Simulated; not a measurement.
Elastic constant C13 (GPa) of solids drawn from the class of oxides, at two levels: r²SCAN (plane waves, PAW), and HSE06 (plane waves, PAW).

```csv
solid,r²SCAN,HSE06
stishovite (SiO2),195,200
anatase TiO2 (metastable phase),153,159
α-quartz (SiO2),12.0,?
rutile SnO2,152,155
corundum (α-Al2O3),119,122
rutile TiO2,165,172
```

### Question
Estimate the withheld HSE06 value from the other rows.

### Answer
One way: carry over the typical ratio. The ratios HSE06 / r²SCAN of the other rows, in order: 1.020, 1.025, 1.026, 1.039, 1.042; median 1.026. α-quartz (SiO2): 12.0 × 1.026 = 12.3 GPa; the run gives 6.95 GPa. The other rows' ratios lie close together, from 1.020 to 1.042, yet the estimate is far too high: α-quartz doesn't follow them. It is a soft framework of corner-sharing tetrahedra, and its HSE06 cell is larger than its r²SCAN cell (a = 4.98 against 4.92 Å), while the other solids' cells are slightly smaller in volume under HSE06. A narrow spread among stiff, dense oxides doesn't vouch for a soft one.

Of 6 rows, HSE06 is the larger in 5 and the smaller in 1.

The program's runs of these crystals have no spin polarisation.

Spin–orbit coupling is left out, also for the solids with elements from indium on (rutile SnO2); its size isn't shown.

Each level is taken at its own relaxed cell. The program's density-functional and Hartree–Fock values are scalar-relativistic unless marked +SOC, with PAW data made under PBE.
